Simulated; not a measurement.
Isomers of C$_{5}$H$_{6}$O, relaxed with PBE0-D4/def2-TZVP; electronic energies, one conformer each and not always the lowest. Functionals use def2-TZVPP; CBS adds triple-zeta CCSD(T) − MP2 to the MP2 limit of def2-TZVPP and def2-QZVPP.

Problem. Order them by energy at frozen-core CCSD(T)/CBS, lowest first. (Estimate.)
A. `Cc1ccco1`
B. `C#CCC(C)=O`
C. `C=C1C=C1OC`
D. `C=C1OC=C1C`

Solution. A (0.0 kJ/mol), B (126.6 kJ/mol), D (184.7 kJ/mol), C (311.9 kJ/mol).

Problem. How do ωB97M-V, MP2/CBS(def2), B3LYP-D4, PBE-D4 place them (kJ/mol, against `Cc1ccco1`)? (Best estimate.)

Solution. Computed: 
```json
{"isomer": "`C#CCC(C)=O`", "ωB97M-V": "133.1", "MP2/CBS(def2)": "137.0", "B3LYP-D4": "129.1", "PBE-D4": "148.0"}
{"isomer": "`C=C1OC=C1C`", "ωB97M-V": "188.3", "MP2/CBS(def2)": "201.5", "B3LYP-D4": "185.8", "PBE-D4": "180.8"}
{"isomer": "`C=C1C=C1OC`", "ωB97M-V": "306.8", "MP2/CBS(def2)": "324.5", "B3LYP-D4": "297.3", "PBE-D4": "296.5"}
```

B3LYP here is the variant with VWN-RPA as its local correlation; programs differ in this.

Wall times of runs on species here: CCSD(T)/def2-TZVPP single point (4 runs), 7 s to 3.8 min each. They ran on 2 to 4 threads of various AMD EPYC, Arm Neoverse and Intel Xeon processors, plus one NVIDIA H100 GPU for one of the runs. Shared hosts and GPUs; development build.
